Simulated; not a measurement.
A run for the program: R-CCSD(T)/aug-cc-pVDZ on CH4 (SMILES C) with ghost functions, monomers drawn apart or pushed together.

Input:
```yaml
crystal:
  periodic: [false, false, false]
  atoms:
    - {symbol: C, position_ang: [0.37193893, 0.27856651, 3.78913936]}
    - {symbol: H, position_ang: [-0.64491002, 0.18195918, 3.41146800]}
    - {symbol: H, position_ang: [0.78419789, -0.71080686, 3.98046591]}
    - {symbol: H, position_ang: [0.98688540, 0.79061436, 3.05034567]}
    - {symbol: H, position_ang: [0.36085040, 0.85515858, 4.71297299]}
basis:
  gaussian:
    orbitals: aug-cc-pVDZ
    ghost_atoms:
      - {symbol: Ge, position_ang: [-0.18822438, -1.40850771, 0.65348644]}
      - {symbol: Ge, position_ang: [-0.36985753, 0.98919005, 0.25952059]}
      - {symbol: H, position_ang: [0.16948168, -2.13197227, -0.65748595]}
      - {symbol: H, position_ang: [-1.52506734, -1.97019722, 1.16954011]}
      - {symbol: H, position_ang: [0.90448815, -1.71286358, 1.69103819]}
      - {symbol: H, position_ang: [1.02862300, 1.61726476, 0.12085287]}
      - {symbol: H, position_ang: [-1.10313402, 1.68200210, 1.42010308]}
      - {symbol: H, position_ang: [-1.15310441, 1.25490308, -1.03893994]}
magnetization: {spin_polarized: false}
correlation: {method: ccsd_t, electrons: outside_noble_gas}
scf: {lower_state_search: off}
```

The head of its log:

```
WARN dft: RAYON_NUM_THREADS=1 ignored (pool sized by the plan → 1); use --threads N
Functional definition: HF
these checks for a lower state are left out or cut short: stability, starts, cluster_reference, orbital_swaps, neighbouring_geometries, increment
integrals: 0.65 GiB planned
1469 factors; integrals over basis functions are off by at most 1.1e-3 eV
mean field: 0.42 GiB planned
mean field evaluation 1: about -1092.4853 eV, gradient 2.4e1 eV
mean field evaluation 2: about -1092.4853 eV, gradient 2.4e1 eV
mean field evaluation 4: about -1093.8836 eV, gradient 1.5e0 eV
mean field evaluation 8: about -1093.8952 eV, gradient 1.9e-4 eV
mean field -1093.89523185 eV, -40.1999083016 hartree, gradient 8.7e-7 eV, S^2 0.000000; 0 other end points of the search recorded, 0 dependent functions left out
1 core orbitals not correlated
reference -1093.89523185 eV, -40.1999083016 hartree; 4, 4 occupied and 180, 180 virtual orbitals, 1469 factors
```

### Question
Give the final energy of this run.

### Answer
-40.3962 hartree (reference determinant -40.1999, T1 diagnostic 0.007).
